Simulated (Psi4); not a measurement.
# NClO (nitrosyl chloride) at TPSS/cc-pVTZ (sweep point 6)

What is the vertical singlet–triplet gap of NClO (nitrosyl chloride) at TPSS/cc-pVTZ (sweep point 6)? 

The results are computed with Psi4 1.11.

### Step 1. Starting point

NClO: 3 atoms, total charge 0, spin state singlet. As SMILES, `O=NCl`. Geometry: relaxed at PBE0-D4/def2-TZVP.

Bond lengths: O1–N2 1.127 Å, N2–Cl3 1.944 Å. Angles: O1–N2–Cl3 113.9°.

### Step 2. The energy at TPSS/cc-pVTZ (sweep point 6)

calc.in

```
memory 1.6 GB

molecule {
  0 1
  O      1.88987730    -0.63935104     0.97109246
  N      0.09836024    -1.13298530    -0.06772778
  Cl    -1.98823755     1.77237413    -0.90336468
  units au
  symmetry c1
}

set {
  basis                cc-pVTZ
  puream               true
  scf_type             pk
  dft_radial_points    99
  dft_spherical_points 590
}

energy('tpss')
print_variables()
```

On the command line:

```bash
$ psi4 -i calc.in -o calc.out -n 1
```

calc.out:

```text
[...]
  Running in c1 symmetry.
[...]
  Nuclear repulsion =   86.249462504847045
[...]
  Multiplicity = 1
[...]
  Nalpha       = 16
  Nbeta        = 16
[...]
    Number of basis functions: 94
[...]
   @RKS iter   1:  -590.16266922463456   -2.18849e-01   4.01475e-03 DIIS/ADIIS
[...]
   @RKS iter   8:  -590.21126895926704   -4.45000e-07   8.02919e-07 DIIS
[...]
    Orbital Energies [Eh]
    ---------------------
    Doubly Occupied:
       1A   -101.017148     2A    -19.049124     3A    -14.314704
       4A     -9.242862     5A     -7.022128     6A     -7.015597
       7A     -7.012918     8A     -1.232117     9A     -0.772531
      10A     -0.647574    11A     -0.520616    12A     -0.518957
      13A     -0.488520    14A     -0.291553    15A     -0.280979
      16A     -0.268704
[...]
  @RKS Final Energy:  -590.21126895926704
   => Energetics <=
    Nuclear Repulsion Energy =             86.2494625048470454
    One-Electron Energy =                -983.7761425362514274
    Two-Electron Energy =                 350.9537263334868840
    DFT Exchange-Correlation Energy =     -43.6383152613495682
    Empirical Dispersion Energy =           0.0000000000000000
    VV10 Nonlocal Energy =                  0.0000000000000000
    Total Energy =                       -590.2112689592670449
[...]
 Multipole Moments:
 ------------------------------------------------------------------------------------
     Multipole            Electronic (a.u.)      Nuclear  (a.u.)        Total (a.u.)
 ------------------------------------------------------------------------------------
 L = 1.  Multiply by 2.5417464519 to convert [e a0] to [Debye]
 Dipole X            :         -0.2089757            0.7519124            0.5429367
 Dipole Y            :          0.1709053           -0.5940577           -0.4231524
 Dipole Z            :         -0.0000000           -0.0000000           -0.0000000
 Magnitude           :                                                    0.6883591
[...]
```

It took 21 s on 1 thread of Intel Xeon at 2.70GHz, shared host; peak memory 1.1 GiB.

### Step 3. The triplet, same level

calc.dat

```
memory 1.6 GB

molecule {
  0 3
  O      1.88987730    -0.63935104     0.97109246
  N      0.09836024    -1.13298530    -0.06772778
  Cl    -1.98823755     1.77237413    -0.90336468
  units bohr
  symmetry c1
}

set {
  basis                cc-pVTZ
  reference            uks
  puream               true
  scf_type             pk
  dft_radial_points    99
  dft_spherical_points 590
  maxiter              100
}

energy("tpss")
print_variables()
```

On the command line:

```bash
$ psi4 -i calc.dat -o calc.out -n 1
```

calc.out:

```text
[...]
  Running in c1 symmetry.
[...]
  Nuclear repulsion =   86.249462504847045
[...]
  Multiplicity = 3
[...]
  Nalpha       = 17
  Nbeta        = 15
[...]
    Number of basis functions: 94
[...]
   @UKS iter   1:  -590.05197347888804   -1.08153e-01   4.75374e-03 ADIIS/DIIS
[...]
   @UKS iter  10:  -590.12979334483384   -7.88394e-08   9.42849e-07 DIIS
[...]
   @S^2 Observed:                2.007477598E+00
[...]
    Orbital Energies [Eh]
    ---------------------
    Alpha Occupied:
       1A   -101.066326     2A    -19.019126     3A    -14.255890
       4A     -9.289221     5A     -7.077458     6A     -7.057894
       7A     -7.057556     8A     -1.203138     9A     -0.807706
      10A     -0.645811    11A     -0.519246    12A     -0.505659
      13A     -0.481405    14A     -0.317696    15A     -0.311262
      16A     -0.306062    17A     -0.174861
    Alpha Virtual:
      18A     -0.106367    19A      0.201329    20A      0.274801
      21A      0.320049    22A      0.320559    23A      0.332640
      24A      0.359623    25A      0.375147    26A      0.388609
[...]
  @UKS Final Energy:  -590.12979334483384
   => Energetics <=
    Nuclear Repulsion Energy =             86.2494625048470454
    One-Electron Energy =                -983.5841761231648661
    Two-Electron Energy =                 350.8892267542796617
    DFT Exchange-Correlation Energy =     -43.6843064807957191
    Empirical Dispersion Energy =           0.0000000000000000
    VV10 Nonlocal Energy =                  0.0000000000000000
    Total Energy =                       -590.1297933448338426
[...]
 Multipole Moments:
 ------------------------------------------------------------------------------------
     Multipole            Electronic (a.u.)      Nuclear  (a.u.)        Total (a.u.)
 ------------------------------------------------------------------------------------
 L = 1.  Multiply by 2.5417464519 to convert [e a0] to [Debye]
 Dipole X            :         -0.6870950            0.7519124            0.0648174
 Dipole Y            :          0.5438195           -0.5940577           -0.0502382
 Dipole Z            :         -0.0000000           -0.0000000           -0.0000000
 Magnitude           :                                                    0.0820071
[...]
```

Run time: 34 s. Hardware: 1 thread of Intel Xeon at 2.70GHz, shared host; peak memory 1.1 GiB.

### Step 4. Results

At TPSS/cc-pVTZ (sweep point 6):

```
                                        quantity          value
                           singlet: total energy  -590.21127 Eh
                          singlet: dipole moment         1.75 D
                            singlet: HOMO energy       -7.31 eV
                            singlet: LUMO energy       -4.62 eV
                          singlet: HOMO–LUMO gap        2.70 eV
                           triplet: total energy  -590.12979 Eh
                          triplet: dipole moment         0.21 D
     triplet: HOMO energy (highest over α and β)       -4.76 eV
                                   triplet: ⟨S²⟩          2.007
vertical energy of the triplet above the singlet       2.217 eV
```

What this shows: At this shape the triplet lies 2.22 eV (51 kcal/mol) above the singlet.
